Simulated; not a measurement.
**SiGeNH (H-bridged), triplet in cc-pVDZ: errors against RCCSDT(Q)**

Geometry: a PBE0/def2-TZVP stationary point for this spin, not checked as a minimum.

```xyz
4

Ge    0.0000    0.0160    1.0310
Si    0.0000   -0.1601   -1.2309
N     0.0000    0.1479   -2.8572
H     0.0000    1.2538   -0.2999
```

Basis cc-pVDZ. Only valence electrons are correlated (noble-gas cores and the filled d shells of p-block atoms frozen), which leaves 14 electrons in 44 orbitals. R marks a restricted (for open shells ROHF) determinant, U an unrestricted one. Active spaces: frontier = (10e, 10o) about the gap. No spin–orbit coupling is included, and no scalar relativity.

Full CI isn't at hand for all of this; RCCSDT(Q) serves as the reference, and is uncertain by about the last step of the cluster series. The frozen core follows each run's orbitals, which can shift R against U totals by a few meV for light atoms and by up to 0.1 eV past Ca.

For open shells CISD is restricted-active-space CI with the open shells as a complete middle space.

```
UHF ⟨S²⟩                          : 2.480
T1 diagnostic (RCCSD)             : 0.0549
largest doubles amplitude (RCCSD) : 0.081
```

```
   level  E − E(RHF) (eV)
    RMP2          -8.2680
   RCCSD          -9.3110
RCCSD(T)          -9.7990
```

**Question.** Estimate how far RCCSDT(Q) in cc-pVDZ lies from RCCSD(T). The table doesn't fix it; the size of (T) and the diagnostics are the guide.

**Answer.** RCCSDT(Q) in cc-pVDZ lies 10.9 kJ/mol below RCCSD(T), which is 23 % of the (T) step (-47.1 kJ/mol). T1 is raised, but (T) still catches most of what CCSD lacks. The miss exceeds 1 kcal/mol.

The other levels:

| level | E − E(RCCSDT(Q)) (kJ/mol) | share of correlation (%) | wall time |
| --- | --- | --- | --- |
| CISD | 171.8 | 82.04 | 12 s |
| BCCD(T) | 11.2 | 98.83 | 31 s |
| RCCSDT | 5.1 | 99.46 | – |

The correlation energy at RCCSDT(Q), counted from RHF, is -9.912 eV. That run took 2 min on 1 thread of Arm Neoverse V2, shared host.

Run but not shown, since their state or frozen core can't be matched to the reference's or they repeat it: UHF, UMP2, UCCSD, UCCSD(T), UCCSDT, UCCSDT(Q), CASSCF (frontier space), NEVPT2 (frontier space).

Times hold each run's SCF and search for its determinant on a shared host, so for small cases they say little of a method's own cost; they ran on 1 thread of Arm Neoverse V2.

Atomization energy (electronic, same basis, no zero-point term; atoms at the same level, unrestricted beside the R rows where the molecule is a closed shell, but restricted open-shell past Ca, as are all atoms' steps beyond CCSDT(Q)) at RCCSDT(Q): 707.5 kJ/mol. Errors of other levels:

```
   level  error (kJ/mol)
     RHF          -379.7
    RMP2           -13.8
    CISD          -159.0
   RCCSD           -48.9
RCCSD(T)            -8.5
 BCCD(T)            -8.8
  RCCSDT            -4.9
```

This basis is far from its limit, so the value isn't to be set against a measured one. Truncated CI isn't size-consistent, which counts against it in atomization.
